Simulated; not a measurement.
CCl3 (SMILES Cl[C](Cl)Cl), doublet, geometry from GFN2-xTB. Base run: BLYP/def2-SVP.

The program was given this input:
Input:
```yaml
crystal:
  periodic: [false, false, false]
  atoms:
    - {symbol: C, position_ang: [-0.00495017, -0.00528924, 0.30398563]}
    - {symbol: Cl, position_ang: [-0.00002372, 1.67596123, -0.00662262]}
    - {symbol: Cl, position_ang: [1.45179868, -0.83693332, -0.02670425]}
    - {symbol: Cl, position_ang: [-1.45002785, -0.83716112, -0.07396218]}
basis:
  gaussian:
    orbitals: def2-SVP
hamiltonian:
  xc: blyp
magnetization: {spin_polarized: true, initial_magnetization: 1}
```

Each row names what was changed in the base input (with any setting that the change needs).

```json
[
 {"change": "base", "ΔE vs base (kcal/mol)": "0.000", "<S^2>": "0.752"},
 {"change": "charge = 0; multiplicity = 4", "ΔE vs base (kcal/mol)": "145.1", "<S^2>": "3.753"},
 {"change": "charge = 0; multiplicity = 6", "ΔE vs base (kcal/mol)": "347.5", "<S^2>": "8.754"},
 {"change": "charge = 1; multiplicity = 1", "ΔE vs base (kcal/mol)": "185.9", "<S^2>": "0.000"},
 {"change": "charge = 1; multiplicity = 3", "ΔE vs base (kcal/mol)": "242.0", "<S^2>": "2.003"},
 {"change": "charge = 2; multiplicity = 2", "ΔE vs base (kcal/mol)": "582.6", "<S^2>": "0.752"},
 {"change": "charge = 0; multiplicity = 6; reference = restricted open-shell", "ΔE vs base (kcal/mol)": "349.0", "<S^2>": "8.750"},
 {"change": "charge = -1; multiplicity = 1", "ΔE vs base (kcal/mol)": "7.64", "<S^2>": "0.000"},
 {"change": "charge = 0; multiplicity = 4; reference = restricted open-shell", "ΔE vs base (kcal/mol)": "145.9", "<S^2>": "3.750"},
 {"change": "reference = restricted open-shell", "ΔE vs base (kcal/mol)": "0.509", "<S^2>": "0.750"}
]
```

All states are at the same geometry, so the differences are vertical. Another spin state of an ion may lie lower. Anions depend strongly on diffuse functions, and one that lies above the neutral species isn't bound at this level. A row whose <S^2> is well above S(S+1) is a mixture of spin states.
